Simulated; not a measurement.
Band gap of ScTlTe2 (R-3m, No. 166; structure not from a measured cell) at several levels of theory

No measured value is used here.

| level (code) | value (eV) |
|---|---|
| PBEsol+SOC | 0.00 |
| r²SCAN+SOC | 0.00 |
| HSE06+SOC | … |

What belongs in the gaps?


- HSE06+SOC, value (eV): 0.16 (indirect)

Computed values are for a static lattice. A gap of zero means that the bands touch or overlap; how far they overlap is not shown.  Values are at the PBEsol cell. Cutoffs and k meshes differ between the levels. The program's density-functional and Hartree–Fock values are scalar-relativistic unless marked +SOC, with PAW data made under PBE.
